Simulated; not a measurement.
**hcp Tl: surface energy of the (10-11) face by level of theory**

No measured value is used here.

```csv
level (code),value (J/m²)
PBE,___
PBEsol,0.39
r²SCAN,0.36
```

Q: Complete the blanks.

A: 
- PBE, value (J/m²): 0.28

Density-functional levels without +SOC have no spin–orbit coupling. Computed faces are unreconstructed. Each level is taken at its own relaxed cell. The program's density-functional and Hartree–Fock values are scalar-relativistic unless marked +SOC, with PAW data made under PBE.
